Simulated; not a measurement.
## A barrier at the coupled-cluster level

Start structure (CH9NSi, closed shell), relaxed at PBE0-D4/def2-TZVP:

| atom | x (Å) | y (Å) | z (Å) |
| --- | --- | --- | --- |
| Si1 | -0.7785 | -0.6921 | -0.3132 |
| N2 | 0.2301 | -0.9707 | 1.0606 |
| H3 | -1.1412 | -1.9263 | -1.0777 |
| H4 | -2.0454 | -0.1170 | 0.2149 |
| C5 | 0.0799 | 0.4810 | -1.4793 |
| H6 | 0.8638 | 1.5321 | 1.8801 |
| H7 | 1.0374 | 2.2345 | 2.0740 |
| H8 | -0.1815 | -1.3644 | 1.8922 |
| H9 | 1.1575 | -1.3424 | 0.9240 |
| H10 | 0.2955 | 1.4316 | -0.9871 |
| H11 | 1.0245 | 0.0578 | -1.8321 |
| H12 | -0.5422 | 0.6759 | -2.3565 |

The step: CH₇NSi ([CH3][SiH2][NH2]) + H₂ → CH₆Si ([CH3][SiH3]) + NH₃; bonds formed: Si1–H7, N2–H6; bonds broken: Si1–N2, H6–H7. Basis: def2-TZVPP and def2-QZVPP; cores frozen in the correlated methods. Extrapolation: Hartree–Fock as exp(−7.88 √X), correlation as X^−2.97. Energies below are by CCSD(T) at an estimated basis limit (MP2 extrapolated from triple and quadruple zeta, plus CCSD(T) − MP2 in triple zeta).

Problem. What are the electronic barrier and the energy of the step, from the start structure to the end structure? (Judge from chemistry; the value comes from the calculation.)

Solution. The calculation gives: Barrier 214.7 kJ/mol; step energy 19.8 kJ/mol (uphill); reverse barrier, their difference, 194.9 kJ/mol. Barrier and step energy count from the start structure, the reverse barrier from the end structure.

The saddle point: One imaginary mode of 1290i cm⁻¹.
| pair | start (Å) | saddle (Å) | end (Å) |
| --- | --- | --- | --- |
| Si1–H7 | 4.19 | 1.89 | 1.49 |
| N2–H6 | 2.71 | 1.19 | 1.01 |
| Si1–N2 | 1.73 | 1.89 | 3.39 |
| H6–H7 | 0.75 | 1.18 | 2.87 |

Zero-point energy (harmonic, PBE0-D4): ZPE is 240.4 kJ/mol at the start and 246.0 kJ/mol at the saddle, so the barrier goes from 214.7 to 220.4 kJ/mol.

The T1 diagnostic stays at or below 0.011.

Labels in which every atom is bracketed show which atoms are joined, not bond orders.

For scale, one of the runs: CCSD(T)/def2-TZVPP, 230 basis functions, launched by `dft run in.yaml --threads 4 --pin off --events-out ev --progress --plain --max-ram 9574MiB`. Time: 50 s of wall clock on 4 CPU threads of an Arm Neoverse V2; the host was shared. Peak host memory: 3.9 GiB.
